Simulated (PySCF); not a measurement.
One of the candidates below gave these computed data.

All candidates are C3H3NS.

- 1H NMR: chemical shifts (computed TMS as zero) by class: 6.57 (1 H), 5.61 (1 H), 5.48 (1 H) ppm [GIAO B97-2/pcSseg-2]
- UV, first state: lowest singlet excitation: 4.93 eV (252 nm, f = 0.000) [TDDFT CAM-B3LYP/def2-SVPD]
- Triplet: lowest triplet excitation (Tamm–Dancoff): 3.94 eV [TDA CAM-B3LYP/def2-SVPD]
- 13C NMR: chemical shifts (computed TMS as zero) by class: 139.4 (1 C), 122.5 (1 C), 115.9 (1 C) ppm [GIAO B97-2/pcSseg-2]
- Polarisability: 62.1 au [CAM-B3LYP/def2-SVPD]
- Dipole: 4.02 D [CAM-B3LYP/def2-SVPD]
- NMR, other nuclei: isotropic shieldings of nuclei other than C and H, by class: -74 (1 N), 460 (1 S) ppm [GIAO B97-2/pcSseg-2]
- Rotational structure: rotational constants A, B, C: 14.732, 2.293, 1.985 GHz [PBE0-D3(BJ)/def2-SVP]
- Valence photoelectron: vertical ionisation energy: 9.57 eV [ΔSCF CAM-B3LYP/def2-SVPD]

The electronic properties come from PySCF, for the isolated species, density fitting. Levels stand in brackets. Geometry: PBE0-D3(BJ)/def2-SVP, one conformer, isolated molecule. Each NMR value is the plain mean over a class of atoms that symmetry, rotation or inversion makes alike.

Question: Which candidate is it?
A. `C=CSC#N`
B. `N#C[C@@H]1CS1`
C. `CC(=S)C#N`
D. `N#CCC=S`

Answer: A. It is `C=CSC#N`. Numbering: `[CH2:1]=[CH:2][S:3][C:4]#[N:5]`. Its formula, C3H3NS, gives 3 degrees of unsaturation: 0 rings and 3 π bonds in the structure found. 3 carbons fall into 3 classes; from least to most shielded: alkene CH carbon [C2] (139.4 ppm), terminal =CH2 carbon [C1] (122.5 ppm), cyano carbon [C4] (115.9 ppm). Hydrogen classes from least to most shielded: 1 H on an alkene CH carbon, C2 (6.57 ppm), 1 H on a terminal =CH2 carbon, C1 (5.61 ppm), 1 H on a terminal =CH2 carbon, C1 (5.48 ppm). The other shieldings belong to: -74 ppm, cyano nitrogen [N5]; 460 ppm, sulfur bonded to 2 C [S3]. The first electron is taken from the HOMO, whose largest Löwdin shares are 0.39 on the sulfur bonded to 2 C, 0.20 on the terminal =CH2 carbon, 0.16 on the alkene CH carbon and 0.12 on the cyano nitrogen. By its constants the optimised geometry is an asymmetric top.

The others, at the same levels:
- `N#CCC=S` fails: its computed lowest singlet excitation is 2.39 eV (518 nm, f = 0.000) (against 4.93 eV), lowest triplet excitation (Tamm–Dancoff) is 1.88 eV (against 3.94 eV) and static isotropic polarisability is 60.5 au (against 62.1 au).
- `N#C[C@@H]1CS1` fails: its computed lowest singlet excitation is 4.57 eV (271 nm, f = 0.001) (against 4.93 eV), vertical ionisation energy is 9.83 eV (against 9.57 eV) and static isotropic polarisability is 57.3 au (against 62.1 au).
- `CC(=S)C#N` fails: its computed lowest singlet excitation is 2.10 eV (589 nm, f = 0.000) (against 4.93 eV), lowest triplet excitation (Tamm–Dancoff) is 1.61 eV (against 3.94 eV) and rotational constant A is 6.412 GHz (against 14.732 GHz).

Each candidate is one conformer, not necessarily the lowest. Dipoles, sizes and rotational constants follow the conformer. The torsions of the flexible species, by atom-mapped SMILES:
- `[CH2:1]=[CH:2][S:3][C:4]#[N:5]`: C1–C2–S3–C4 -176°
- `[N:1]#[C:2][CH2:3][CH:4]=[S:5]`: C2–C3–C4–S5 -135°

Wall-clock times with 8 atoms in the input: PBE0-D3(BJ)/def2-SVP geometry optimisation (2 runs), 9.6 to 13 s each; B97-2/pcSseg-2 NMR shielding, 15 s; TDDFT CAM-B3LYP/def2-SVPD (4 runs), 19 to 31 s each. They ran on one thread (processor not recorded). The times give a sense of scale, and aren't a controlled comparison.
